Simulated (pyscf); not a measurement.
A first-order saddle from PySCF, ωB97X-D3(BJ)/def2-SVP:

```
O
H 1 0.9682
Ga 1 1.9129 2 117.76
H 3 1.5464 1 111.00 2 154.80
H 3 1.5592 4 133.15 1 141.59
P 1 1.9546 2 110.39 3 -136.56
O 6 1.5289 1 94.74 2 128.82
O 6 1.6584 7 105.98 1 93.07
H 8 0.9702 6 110.65 7 -5.97
H 7 1.5487 6 121.64 8 70.39
H 10 0.8474 7 173.72 6 34.95
```
Charge 0, spin multiplicity 1.

Surface: singlet, charge 0. Lowest wavenumbers (cm⁻¹): 385i, 74, 120, 194, 240.

**Question.** What reaction is this the transition state of?

**Answer.** HO–P(OH)–OH (SMILES OP(O)O) + GaH₃ (SMILES [GaH3]) ⇌ HO–P(OH)–O–GaH₂ (SMILES OP(O)[O][GaH2]) + H₂ (SMILES [H][H]), loss of H₂ through a six-membered ring (Ga, O, P, O, H, H), in which Ga is held by the oxygen of one OH group while another OH gives up its H. Net bond changes from left to right: H–O, Ga–H broken and Ga–O, H–H formed. At ωB97M-D3(BJ)/def2-TZVP it lies +1.7 kcal/mol from the left side and +24.5 kcal/mol from the right (each side as separated species at their lowest minima found). On the reactant side the descent ends in an adduct with a Ga–O contact (not fully relaxed), 18.2 kcal/mol under the separated species and 17.4 kcal/mol under the saddle at ωB97X-D3(BJ)/def2-TZVP. On the product side the descent ends in H₂ beside HO–P(OH)–O–GaH₂, whose Ga–P and Ga–O contacts are internal (not fully relaxed), 1.3 kcal/mol under the separated species and 27.8 kcal/mol under the saddle at ωB97X-D3(BJ)/def2-TZVP. At ωB97X-D3(BJ)/def2-TZVP the saddle lies at -0.8 kcal/mol from the separated reactants. HO–P(OH)–O–GaH₂ is closed into a four-membered ring by a dative Ga–O contact from an OH group, which also brings Ga close to P. One saddle was located; it need not be the lowest between these sides. Elements up to Kr have no core potential and no relativistic terms here.
